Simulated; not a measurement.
Stretching the S1–O2 bond in SO (multiplicity 3 held). Energies count from the point at 1.490 Å.


U- levels take the lowest unrestricted solution at each point, which mixes spins at long bonds. Active spaces are followed from rest. Full CI gives the lowest state of the spin. Left out are points that failed, MP2 points that dive below the minimum, coupled-cluster points behind a jump of the amplitudes or a sharp parting from full CI or MRCI, small-basis points behind a change of solution, and semi-empirical points at long bonds. Curves can end on different states.

Cores are frozen in the correlated methods.

Programs: an electronic-structure code (Gaussian basis) for Hartree–Fock, density functionals and correlated methods. Values without a source in brackets are computed.

Energies in kcal/mol.

```
R (Å)  U-CCSD(T)/6-31G  FIC-MRCISD on CASSCF(12,8)/6-31G  FIC-MRCISD+Q on CASSCF(12,8)/6-31G  FCI/6-31G
-----  ---------------  --------------------------------  ----------------------------------  ---------
1.192                ?                             190.6                               190.6      190.7
1.341             54.5                              54.9                                54.9       54.9
1.490              0.0                               0.0                                 0.0        0.0
1.639            -14.5                             -15.5                               -15.5      -15.5
1.788            -10.6                             -12.0                               -12.0      -12.1
2.011              5.1                               6.6                                 6.6        6.4
2.235             26.8                              26.3                                26.5       26.3
2.607             48.0                              45.1                                45.8       45.6
2.980                ?                              48.1                                48.9   left out
3.427             49.7                              48.3                                49.2       50.4
4.023             49.9                              48.4                                49.3       50.6
4.768             50.1                              48.6                                49.5       50.9
5.960             50.2                              48.7                                49.6       51.0
```

Question: Some entries are withheld; supply them.

Answer: 
- 1.192, U-CCSD(T)/6-31G: 190.1
- 2.980, U-CCSD(T)/6-31G: 50.7

Doubts at one or more of the structures used: T1 above 0.05 (U-CCSD(T)/6-31G); a spin-contaminated determinant (U-CCSD(T)/6-31G); the program's own flag: other amplitudes (U-CCSD(T)/6-31G); other coupled-cluster roots lie near (U-CCSD(T)/6-31G).

The program is an electronic-structure code.
